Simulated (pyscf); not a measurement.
H₂N–Mo(F)(F)(F)(F)–F + H₂ -> F–MoH(F)(F)(F)–F + NH₃, a four-centre exchange (singlet surface; Mo–N, H–H broken, H–Mo, H–N formed). Single points on ωB97X-D3(BJ)/def2-SVP structures (PySCF, gas phase). Energies in eV from the separated reactants.

AM1 to PM7: differences of heats of formation from MOPAC, which are fitted to 298 K values and so differ in kind from electronic energies by zero-point and thermal terms. 

**Question.** Quick PM7 single points give ΔE‡ = 2.09 eV and ΔE = +3.00 eV. What does ωB97M-D3(BJ)/def2-TZVP give, and how far is the quick result from it?

**Answer.** ωB97M-D3(BJ)/def2-TZVP gives ΔE‡ = 1.52 eV and ΔE = +0.64 eV. PM7 lies 0.56 eV over it in the barrier and 2.36 eV over it in the reaction energy, so on this step it does not hold to within 0.13 eV. At PM7 this geometry lies under one side, so its ΔE‡ may be no barrier of that level. ωB97M-D3(BJ)/def2-TZVP has limits of its own. On the product side the descent ends in an adduct with a Mo–N contact, 1.24 eV under the separated species and 2.06 eV under the saddle at ωB97X-D3(BJ)/def2-TZVP. What is counted as broken (Mo–N) persists as a longer contact in the product adduct; parting that adduct is a step of its own. At the saddle there is also a short H–Mo contact that neither side keeps. This is the saddle that the search found; another between the same sides may lie lower. In the def2 sets elements past Kr carry core potentials, without spin-orbit coupling.
